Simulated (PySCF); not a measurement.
Isomers of C4H8. Gas-phase values, no solvent. One relaxed conformer stands for each flexible species; it need not be the lowest. Strings in code marks are SMILES.

All values below come from PBE0-D3(BJ)/def2-TZVP run with PySCF. 

| species | HOMO–LUMO gap (eV) | dipole moment (D) | HOMO (eV) |
|---|---|---|---|
| `CC1CC1` | 9.47 | 0.14 | [?] |
| `C(C)C=C` (C–C–C–C torsion 120°) | [?] | – | -7.37 |
| `C=C(C)C` | 7.60 | 0.58 | -7.04 |
| `C/C=C/C` | 7.64 | 0.00 | -6.90 |
| `C/C=C\C` | 7.70 | 0.24 | -6.90 |
| `C1CCC1` | 9.96 | [?] | [?] |

### Question
What belongs in the gaps?

### Answer

- `CC1CC1`, HOMO (eV): -7.89
- `C(C)C=C` (C–C–C–C torsion 120°), HOMO–LUMO gap (eV): 7.76
- `C1CCC1`, dipole moment (D): 0.00
- `C1CCC1`, HOMO (eV): -8.57
